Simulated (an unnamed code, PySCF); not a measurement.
Molecule: C$_{3}$H$_{2}$F$_{3}$, net charge 0, doublet state. It need not be the lowest isomer of its formula. 
Coordinates optimised at B3LYP-D3(BJ)/def2-TZVP (unnamed code):
```
C
F 1 1.3512
C 1 1.3664 2 119.41
H 3 1.0780 1 120.36 2 -180.00
H 3 1.0784 4 119.87 1 180.00
C 1 1.3803 2 113.96 3 -180.00
F 6 1.3140 1 124.42 2 0.00
F 6 1.3187 7 112.94 1 180.00
```
Charge 0, spin multiplicity 2.
Markedly spin-contaminated UHF reference, which strains HF, MP2 and, less, CCSD(T): C=C(F)[C](F)F.

Wanted: enthalpy of formation at 298 K (from the atomisation energy, B3LYP-D3(BJ)/def2-TZVP harmonic zero-point and thermal terms from PySCF, and the atoms' enthalpies of formation in the G2/97 table; no spin-orbit terms, and no core term in the frozen-core levels), in eV. Correlated levels leave the core frozen unless marked. UHF or UKS for open shells. Spin-orbit coupling is left out. No relativistic terms. The coupled-cluster limit lacks core correlation, which all-electron functionals hold. Basis-set limits of correlation are two-point, X^-3; Hartree-Fock from the larger set. The bracket is a focal-point correction in the basis named.

```
level                                                     program  enthalpy of formation at 298 K (eV)
-------------------------------------------------  --------------  -----------------------------------
HF/6-31G*                                                 unnamed                                 6.29
HF/cc-pVDZ                                                unnamed                                 6.95
B3LYP-D4/def2-TZVPD                               unnamed + dftd4                                -4.21
PBE0-D3(BJ)/def2-TZVPD                            unnamed + dftd3                                -4.74
B2GP-PLYP-D3(BJ)/def2-TZVPD                       unnamed + dftd3                                -3.72
B2GP-PLYP-D4/def2-TZVPD                           unnamed + dftd4                                -3.70
RPA@PBE/cc-pVTZ                                           unnamed                                -0.64
MP2/6-31G*                                                unnamed                                -2.53
RI-MP2/cc-pVQZ                                            unnamed                                -4.64
SCS-MP2/STO-3G                                            unnamed                                 0.69
SCS-MP2/6-31G*                                            unnamed                                -1.68
SCS-MP2/cc-pVQZ                                           unnamed                                -3.82
CCSD(T)/cc-pVDZ                                           unnamed                                -1.00
RI-MP2/CBS(cc-pVTZ,cc-pVQZ)+[CCSD(T)-MP2]/cc-pVQZ         unnamed                                -3.97
CCSD(T)/CBS(cc-pVTZ,cc-pVQZ)                              unnamed                                -3.97
```
